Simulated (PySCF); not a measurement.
**Atomic charges by several schemes**

C4H11P2 (charge -1).
Cartesian coordinates in Å at the GFN2-xTB level; atoms count from 1:
```xyz
17
C4H11P2 angstrom
C     -0.2551   -0.7442    1.2876
C     -0.3414   -0.1707   -0.1259
C     -1.5075   -0.8329   -0.8609
C     -0.5934    1.3344   -0.0432
P      1.2282   -0.5551   -1.1386
P      2.5994    0.4660    0.0860
H     -1.1753   -0.5437    1.8462
H      0.5863   -0.2933    1.8142
H     -0.0927   -1.8202    1.2457
H     -1.3447   -1.9071   -0.9274
H     -2.4504   -0.6478   -0.3386
H     -1.5817   -0.4428   -1.8743
H      0.2451    1.8165    0.4624
H     -1.5146    1.5459    0.5099
H     -0.6750    1.7582   -1.0434
H      3.7023   -0.3597   -0.1178
H      3.1633    1.4086   -0.7919
```

Density: PBE0/pcSseg-1 (PySCF); schemes: Mulliken, IAO, Hirshfeld and ESP-fitted. Geometry: GFN2-xTB, one conformer, isolated ion. The pcSseg-1 basis has no diffuse functions, a weakness for an anion. The HOMO energy is positive at this level (+0.55 eV), so the outermost electrons may be held by the finite basis alone.

Q: Atoms with like bonding are taken together and averaged. Do the Mulliken, IAO, Hirshfeld and ESP-fitted schemes agree on where the charge is highest?

A: The schemes don't all agree: Mulliken H7 (×9) (+0.079); IAO H7 (×9) (+0.115); Hirshfeld H7 (×9) (+0.011); ESP-fitted C2 (+0.473).

Q: For which atoms does the sign change between the 4 schemes (beyond +0.03 e in one, beyond −0.03 e in another)?

A: C2 and H16/H17. Atomic charges aren't observables, and each scheme defines them in its own way.

Q: At which atom do the 4 schemes differ most?

A: At C2: from -0.650 (Mulliken) to +0.473 e (ESP-fitted), 1.123 e apart.

Q: Give the atomic charges in each scheme.

A: In e; atoms taken as equivalent share a row and are averaged (×n: the atom named and its like, n in all):

```tsv
atom	environment	Mulliken	IAO	Hirshfeld	ESP-fitted
C1/C3/C4	methyl carbon	-0.147	-0.408	-0.144	-0.362
C2	sp3 carbon bound to phosphorus	-0.650	-0.083	-0.031	+0.473
P5	phosphorus bonded to C and P	-0.352	-0.520	-0.382	-0.699
P6	three-coordinate phosphorus	-0.221	-0.066	-0.103	-0.529
H7 (×9)	methyl hydrogen	+0.079	+0.115	+0.011	+0.070
H16/H17	P–H hydrogen	-0.022	-0.073	-0.073	+0.108
```

Mean size of the charges over all atoms: ESP-fitted 0.217 e, IAO 0.181 e, Mulliken 0.142 e, Hirshfeld 0.070 e. Each set sums to the total charge, -1, to within 0.001 e. The ESP scheme is a least-squares fit of atom-centred charges to the potential on four shells outside the van der Waals surface, with the total charge fixed. The Mulliken scheme gives each basis function's population to the atom it is centred on and halves the overlap population of two atoms between them.

Some averages cover members that differ in this geometry: C1/C3/C4, ESP-fitted -0.679 to -0.185; H7 (×9), ESP-fitted -0.016 to +0.148; H7 (×9), Mulliken +0.043 to +0.113; H16/H17, ESP-fitted +0.078 to +0.138 e.

Q: How closely do the schemes follow one another over all atoms?

A: Correlation coefficient and root-mean-square difference: IAO with Hirshfeld 0.90, 0.140 e; Hirshfeld with ESP-fitted 0.76, 0.238 e; IAO with ESP-fitted 0.69, 0.221 e; Mulliken with IAO 0.61, 0.187 e; Mulliken with Hirshfeld 0.57, 0.163 e; Mulliken with ESP-fitted 0.21, 0.327 e.

Q: Sum the charges by element.

A: 
```
element  atoms  Mulliken     IAO  Hirshfeld  ESP-fitted
      C      4    -1.091  -1.306     -0.464      -0.614
      P      2    -0.572  -0.585     -0.485      -1.228
      H     11    +0.664  +0.892     -0.051      +0.842
```

Q: How many electrons does the ESP-fitted scheme count on P6?

A: Z − q = 15 − (-0.529) = 15.529.

Time and hardware: the PBE0/pcSseg-1 NMR shielding run behind this (17 atoms in its input) needed 64 s on one thread (processor not recorded).
